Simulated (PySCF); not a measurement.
One ligand Y is varied and pulled off as a radical: Zn(CH3)1–Y. All species are isolated molecules in the gas phase. One relaxed conformer stands for each flexible species; it need not be the lowest. Multiplicities are imposed; where one is given, others were not computed. Strings in code marks are SMILES.

The numbers are results of B3LYP-D3(BJ)/def2-TZVP // PBE-D3(BJ)/def2-SVP (PySCF), not measurements. B3LYP has the VWN-RPA correlation part, as in Gaussian. 

```
species                      coordination number  HOMO–LUMO gap (eV)  mean distance from the central atom to its bonded neighbours (Å)   HOMO (eV)
---------------------------  -------------------  ------------------  ----------------------------------------------------------------  ----------
ligand removed as a radical                    1                   –                                                             2.025           –
Y = Cl ([Zn(CH3)(Cl)])                         2          (withheld)                                                             2.027  (withheld)
Y = Br                                         2                6.94                                                             2.097       -7.87
Y = N(CH3)2                                    2          (withheld)                                                             1.880       -5.37
free radical NH2                               –                   –                                                                 –           –
free radical CH3 (`[CH3]`)                     –                   –                                                                 –           –
free radical OCH3                              –                   –                                                                 –           –
free radical N(CH3)2                           –                   –                                                                 –           –
```

### Question
Fill in the missing entries.

### Answer

- Y = Cl ([Zn(CH3)(Cl)]), HOMO–LUMO gap (eV): 7.50
- Y = Cl ([Zn(CH3)(Cl)]), HOMO (eV): -8.36
- Y = N(CH3)2, HOMO–LUMO gap (eV): 5.08
